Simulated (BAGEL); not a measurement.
# H2SO4 (sulfuric acid): HF/6-31G(d) (density fitting with cc-pvqz-jkfit, spherical functions)

Aim: the energy change on altering one bond length of H2SO4 (sulfuric acid) at HF/6-31G* (density fitting with cc-pvqz-jkfit, spherical functions), from 2 runs. 

The results are computed with BAGEL 1.2.2.

6 further runs of the same task are left out: 6 that didn't finish.

### 1 The system as given

H2SO4: 7 atoms, total charge 0, spin state singlet. As SMILES, `O=S(=O)(O)O`. The shape is that of a PBE0-D4/def2-TZVP optimisation. This is one conformer, not always the lowest.

Bond lengths: O1–S2 1.409 Å, S2–O3 1.426 Å, S2–O4 1.579 Å, S2–O5 1.580 Å, O4–H6 0.966 Å, O5–H7 0.966 Å. Angles: O1–S2–O3 123.8°, O1–S2–O4 106.4°, O1–S2–O5 106.5°, O3–S2–O4 108.0°, O3–S2–O5 107.9°, O4–S2–O5 102.2°, S2–O4–H6 108.8°, S2–O5–H7 108.8°.

### 2 The energy at HF/6-31G(d) (density fitting with cc-pvqz-jkfit, spherical functions)

calc.json

```json
{ "bagel" : [

{
  "title" : "molecule",
  "basis" : "6-31gs.json",
  "df_basis" : "cc-pvqz-jkfit",
  "angstrom" : true,
  "geometry" : [
    { "atom" : "O", "xyz" : [       0.378560,      -1.582120,       0.852810 ] },
    { "atom" : "S", "xyz" : [      -0.025180,      -0.469810,       0.088090 ] },
    { "atom" : "O", "xyz" : [      -0.941220,      -0.546190,      -1.001730 ] },
    { "atom" : "O", "xyz" : [      -0.574200,       0.600630,       1.111480 ] },
    { "atom" : "O", "xyz" : [       1.296500,       0.218440,      -0.436390 ] },
    { "atom" : "H", "xyz" : [      -1.246070,       1.137720,       0.671090 ] },
    { "atom" : "H", "xyz" : [       1.111610,       0.641340,      -1.285360 ] }
  ]
},

{
  "title" : "hf",
  "charge" : 0
},

{
  "title" : "print",
  "file" : "orbitals.molden",
  "orbitals" : true
}

]}
```

The basis set 6-31G* is read from a file made from the Basis Set Exchange's data (not shown).

Command:

```console
BAGEL_NUM_THREADS=1 BAGEL calc.json > calc.out
```

Output:

```text
* using 1 threads per process

  ===============================================================
  ===============================================================

  *** Geometry ***

  { "atom" : "O", "xyz" : [      0.715375,     -2.989773,      1.611577 ] },
  { "atom" : "S", "xyz" : [     -0.047583,     -0.887812,      0.166466 ] },
  { "atom" : "O", "xyz" : [     -1.778648,     -1.032150,     -1.892995 ] },
  { "atom" : "O", "xyz" : [     -1.085081,      1.135026,      2.100393 ] },
  { "atom" : "O", "xyz" : [      2.450030,      0.412792,     -0.824658 ] },
  { "atom" : "H", "xyz" : [     -2.354731,      2.149979,      1.268176 ] },
  { "atom" : "H", "xyz" : [      2.100638,      1.211957,     -2.428978 ] },

  Number of auxiliary basis functions:      674

  Since a DF basis is specified, we compute 2- and 3-index integrals:
    o Being stored without compression. Storage requirement is 0.033 GB

  Number of basis functions:       78
  Number of electrons      :       50

    * METHOD: MOLECULE                             0.46

  *** RHF ***

  === Nuclear Repulsion ===
   290.8838037208

      * DIIS with orbital gradients will be used.

  === RHF iteration (6-31gs.json) ===
      0       -697.61552196          0.03099448           0.13
      1       -697.86075868          0.02071780           0.13
      2       -698.02905422          0.00166555           0.13
      3       -698.03034000          0.00078096           0.10
      4       -698.03064652          0.00012787           0.11
      5       -698.03065779          0.00003614           0.13
      6       -698.03065905          0.00001242           0.13
      7       -698.03065923          0.00000375           0.13
      8       -698.03065923          0.00000190           0.13
      9       -698.03065924          0.00000046           0.13
     10       -698.03065924          0.00000022           0.12
     11       -698.03065924          0.00000007           0.10
     12       -698.03065924          0.00000003           0.12
     13       -698.03065924          0.00000001           0.13
    * SCF iteration converged.

    * Permanent dipole moment:
           (    0.252403,    -1.609966,     0.715093) a.u.

    * METHOD: HF                                   1.93

    * METHOD: PRINT                                0.01

  ===============================================================
```

It took 2.6 s on 1 thread of Arm Neoverse V2, shared host; peak memory 0.14 GiB.

### 3 The distorted shape at the same level

calc.json

```json
{ "bagel" : [

{
  "title" : "molecule",
  "basis" : "6-31gs.json",
  "df_basis" : "cc-pvqz-jkfit",
  "angstrom" : "true",
  "geometry" : [
    { "atom" : "O", "xyz" : [    1.111397,   -1.521016,    1.724672 ] },
    { "atom" : "S", "xyz" : [    0.707657,   -0.408706,    0.959952 ] },
    { "atom" : "O", "xyz" : [   -0.941220,   -0.546190,   -1.001730 ] },
    { "atom" : "O", "xyz" : [    0.158637,    0.661734,    1.983342 ] },
    { "atom" : "O", "xyz" : [    2.029337,    0.279544,    0.435472 ] },
    { "atom" : "H", "xyz" : [   -0.513233,    1.198824,    1.542952 ] },
    { "atom" : "H", "xyz" : [    1.844447,    0.702444,   -0.413498 ] }
  ]
},
{
  "title" : "hf"
},
{
  "title" : "print",
  "file" : "orbitals.molden",
  "orbitals" : "true"
}

]}
```

The basis set 6-31G* is read from a file made from the Basis Set Exchange's data (not shown).

Command:

```console
BAGEL_NUM_THREADS=1 BAGEL calc.json > calc.out
```

Output:

```text
* using 1 threads per process

  ===============================================================
  ===============================================================

  *** Geometry ***

  { "atom" : "O", "xyz" : [      2.100236,     -2.874304,      3.259158 ] },
  { "atom" : "S", "xyz" : [      1.337278,     -0.772342,      1.814046 ] },
  { "atom" : "O", "xyz" : [     -1.778648,     -1.032150,     -1.892995 ] },
  { "atom" : "O", "xyz" : [      0.299780,      1.250496,      3.747973 ] },
  { "atom" : "O", "xyz" : [      3.834891,      0.528262,      0.822923 ] },
  { "atom" : "H", "xyz" : [     -0.969870,      2.265449,      2.915757 ] },
  { "atom" : "H", "xyz" : [      3.485500,      1.327427,     -0.781398 ] },

  Number of auxiliary basis functions:      674

  Since a DF basis is specified, we compute 2- and 3-index integrals:
    o Being stored without compression. Storage requirement is 0.033 GB

  Number of basis functions:       78
  Number of electrons      :       50

    * METHOD: MOLECULE                             0.49

  *** RHF ***

  === Nuclear Repulsion ===
   257.0025577431

      * DIIS with orbital gradients will be used.

  === RHF iteration (6-31gs.json) ===
      0       -696.75373639          0.03811201           0.13
      1       -690.79605826          0.06922265           0.13
      2       -697.02754587          0.02761610           0.11
      3       -697.63055753          0.01206730           0.10
      4       -697.77289984          0.00639452           0.13
      5       -697.83149916          0.00213864           0.13
      6       -697.83925085          0.00081422           0.13
      7       -697.84010896          0.00035734           0.13
      8       -697.84023858          0.00013121           0.13
      9       -697.84025208          0.00006684           0.13
     10       -697.84025678          0.00003156           0.12
     11       -697.84025903          0.00002681           0.10
     12       -697.84026152          0.00002455           0.13
     13       -697.84026782          0.00002050           0.13
     14       -697.84027642          0.00001355           0.13
     15       -697.84027991          0.00000658           0.13
     16       -697.84028061          0.00000248           0.13
     17       -697.84028064          0.00000095           0.13
     18       -697.84028064          0.00000031           0.11
     19       -697.84028064          0.00000015           0.10
     20       -697.84028064          0.00000006           0.13
     21       -697.84028064          0.00000004           0.13
     22       -697.84028064          0.00000004           0.13
     23       -697.84028064          0.00000003           0.13
     24       -697.84028064          0.00000003           0.13
     25       -697.84028064          0.00000003           0.13
     26       -697.84028064          0.00000002           0.10
     27       -697.84028064          0.00000001           0.10
    * SCF iteration converged.

    * Permanent dipole moment:
           (    0.548692,    -1.536898,     1.055421) a.u.

    * METHOD: HF                                   3.63

    * METHOD: PRINT                                0.01

  ===============================================================
```

Wall time 4.5 s (1 thread of Arm Neoverse V2, shared host); peak memory 0.14 GiB.

### 4 Results

At HF/6-31G* (density fitting with cc-pvqz-jkfit, spherical functions):

```
                                                         quantity          value
                                        first shape: total energy  -698.03066 Eh
                                       first shape: dipole moment         4.52 D
                                         first shape: HOMO energy      -13.83 eV
                                         first shape: LUMO energy        4.42 eV
                                       first shape: HOMO–LUMO gap       18.26 eV
                                    distorted shape: total energy  -697.84028 Eh
                                   distorted shape: dipole moment         4.94 D
                                     distorted shape: HOMO energy      -11.71 eV
                                     distorted shape: LUMO energy        0.51 eV
                                   distorted shape: HOMO–LUMO gap       12.22 eV
energy change with the S2–O3 bond stretched from 1.426 to 2.566 Å       5.180 eV
```

**Reading.** With the S2–O3 bond stretched from 1.426 to 2.566 Å the energy rises by 5.18 eV (500 kJ/mol). The first shape isn't relaxed at this level, so the change isn't measured from a minimum. A restricted reference can't describe the breaking bond well at this length.
